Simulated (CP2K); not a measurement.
# PH2 (SMILES [PH2]): GFN2-xTB

What is the energy change on altering one bond length of PH2 at GFN2-xTB? 

The results are computed with CP2K 2026.2.

8 further runs of the same task are left out: 6 that didn't finish, 2 set aside as unsound or not needed.

## (1) The molecule

The species is PH2 (3 atoms), meant as a doublet with charge 0. As SMILES, `[PH2]`. The shape is that of a PBE0-D4/def2-TZVP optimisation.

Bond lengths: P1–H2 1.424 Å, P1–H3 1.424 Å. Angles: H2–P1–H3 91.5°.

## (2) The energy at GFN2-xTB

molecule.inp

```
&GLOBAL
   PROJECT molecule
   RUN_TYPE ENERGY
   PRINT_LEVEL MEDIUM
&END
&FORCE_EVAL
   METHOD QUICKSTEP
   &DFT
      MULTIPLICITY 2
      LSD T
      &QS
         METHOD XTB
         EPS_DEFAULT 1.0E-10
         &XTB
            GFN_TYPE TBLITE
            &TBLITE
               METHOD GFN2
            &END
            CHECK_ATOMIC_CHARGES F
         &END
      &END
      &POISSON
         PERIODIC NONE
         POISSON_SOLVER ANALYTIC
      &END
      &SCF
         SCF_GUESS ATOMIC
         EPS_SCF 1.0E-07
         MAX_SCF 150
         ADDED_MOS 8
         &DIAGONALIZATION
            ALGORITHM STANDARD
         &END
         &MIXING
            METHOD DIRECT_P_MIXING
            ALPHA 0.4
         &END
         &SMEAR ON
            METHOD FERMI_DIRAC
            ELECTRONIC_TEMPERATURE [K] 300
            FIXED_MAGNETIC_MOMENT 1.0
         &END
      &END
      &PRINT
         &MOMENTS
            PERIODIC F
            REFERENCE COM
            MAX_MOMENT 1
         &END
         &MO ON
            ENERGIES T
            OCCUPATION_NUMBERS T
            NDIGITS 6
            &EACH
               QS_SCF 0
            &END
            ADD_LAST NUMERIC
         &END
         &HIRSHFELD OFF
         &END
      &END
   &END
   &SUBSYS
      &CELL
         ABC 17.2 17.8 16.7
         PERIODIC NONE
      &END
      &COORD
         P      9.183050     8.435945     8.696590
         H      8.771960     9.796805     8.615130
         H      8.016950     8.003195     8.003410
      &END
   &END
&END
```

On the command line:

```bash
$ OMP_NUM_THREADS=1 cp2k.psmp -i molecule.inp -o molecule.out
```

Output:

```text
CP2K| version string:                                       CP2K version 2026.2
[...]
 GLOBAL| Method name                                                        CP2K
[...]
 GLOBAL| Run type                                                         ENERGY
[...]
                             - Atoms:                                          3
[...]
                             - Spherical basis functions:                     11
[...]
 Number of electrons:                                                          4
[...]
  *** SCF run converged in    10 steps ***
[...]
  Fermi energy:                                                -0.30509230631193
[...]
 TB_DIPOLE| Moment [Debye]         -0.45047132       0.26507692      -0.22125058
 TB_DIPOLE| Derivative [a.u.]       0.00000000       0.00000000       0.00000000
[...]
 ENERGY| Total FORCE_EVAL ( QS ) energy [hartree]             -3.482789021322440
[...]
```

Wall time 0.28 s (1 thread of Arm Neoverse V1, shared host).

## (3) The distorted shape at the same level

mol.inp

```
&FORCE_EVAL
   METHOD QS
   &DFT
      CHARGE 0
      MULTIPLICITY 2
      LSD T
      # Quickstep
      &QS
         METHOD XTB
         EPS_DEFAULT 1.0E-10
         &XTB
            GFN_TYPE TBLITE
            &TBLITE
               METHOD GFN2
            &END TBLITE
            CHECK_ATOMIC_CHARGES F
         &END XTB
      &END QS
      &POISSON
         PERIODIC NONE
         POISSON_SOLVER ANALYTIC
      &END POISSON
      # SCF settings
      &SCF
         SCF_GUESS ATOMIC
         EPS_SCF 1.0E-07
         MAX_SCF 150
         ADDED_MOS 8
         &DIAGONALIZATION
            ALGORITHM STANDARD
         &END DIAGONALIZATION
         &MIXING
            METHOD DIRECT_P_MIXING
            ALPHA 0.4
         &END MIXING
         &SMEAR ON
            METHOD FERMI_DIRAC
            ELECTRONIC_TEMPERATURE [K] 300
            FIXED_MAGNETIC_MOMENT 1.0
         &END SMEAR
      &END SCF
      &PRINT
         &MOMENTS
            PERIODIC F
            REFERENCE COM
            MAX_MOMENT 1
         &END MOMENTS
         &MO ON
            ENERGIES T
            OCCUPATION_NUMBERS T
            NDIGITS 6
            &EACH
               QS_SCF 0
            &END EACH
            ADD_LAST NUMERIC
         &END MO
         &HIRSHFELD OFF
         &END HIRSHFELD
      &END PRINT
   &END DFT
   &SUBSYS
      # box in angstrom
      &CELL
         ABC [angstrom] 17.2 19.4 16.7
         PERIODIC NONE
      &END CELL
      &COORD
         P      9.183050     8.419449     8.696590
         H      8.278664    11.413301     8.517380
         H      8.016950     7.986699     8.003410
      &END COORD
   &END SUBSYS
&END FORCE_EVAL
&GLOBAL
   PROJECT mol
   RUN_TYPE ENERGY
   PRINT_LEVEL MEDIUM
&END GLOBAL
```

On the command line:

```bash
$ OMP_NUM_THREADS=1 cp2k.psmp -i mol.inp -o mol.out
```

Output:

```text
CP2K| version string:                                       CP2K version 2026.2
[...]
 GLOBAL| Method name                                                        CP2K
[...]
 GLOBAL| Run type                                                         ENERGY
[...]
 GENERATE| WARNING:: No connections detected for Hydrogen - Atom Nr:         2 !
 GENERATE|  Preliminary Number of Bonds generated:                             0
 GENERATE|  Achieved consistency in connectivity generation.
[...]
                             - Atoms:                                          3
[...]
                             - Spherical basis functions:                     11
[...]
 Number of electrons:                                                          4
[...]
  *** SCF run converged in    36 steps ***
[...]
  Fermi energy:                                                -0.35452641811326
[...]
 TB_DIPOLE| Moment [Debye]         -0.42260632      -0.34908197      -0.27190970
 TB_DIPOLE| Derivative [a.u.]       0.00000000       0.00000000       0.00000000
[...]
 ENERGY| Total FORCE_EVAL ( QS ) energy [hartree]             -3.387087818326047
[...]
```

Run time: 0.32 s. Hardware: 1 thread of Arm Neoverse V1, shared host.

## (4) Results

Level: GFN2-xTB.

```
                                                         quantity         value
                                        first shape: total energy   -3.48279 Eh
           first shape: dipole moment (from atomic charges alone)        0.57 D
                  first shape: HOMO energy (highest over α and β)      -9.92 eV
                   first shape: LUMO energy (lowest over α and β)      -9.01 eV
                                   first shape: dispersion energy  -1.25 kJ/mol
                                    distorted shape: total energy   -3.38709 Eh
       distorted shape: dipole moment (from atomic charges alone)        0.61 D
              distorted shape: HOMO energy (highest over α and β)     -10.45 eV
               distorted shape: LUMO energy (lowest over α and β)      -8.76 eV
                               distorted shape: dispersion energy  -1.62 kJ/mol
energy change with the P1–H2 bond stretched from 1.424 to 3.133 Å      2.604 eV
```

With the P1–H2 bond stretched from 1.424 to 3.133 Å the energy rises by 2.60 eV (60 kcal/mol). The first shape isn't relaxed at this level, so the change isn't measured from a minimum. The dipole (first shape) comes from point charges on the atoms alone, without atomic dipoles, so it is partial. The dipole (distorted shape) comes from point charges on the atoms alone, without atomic dipoles, so it is partial.
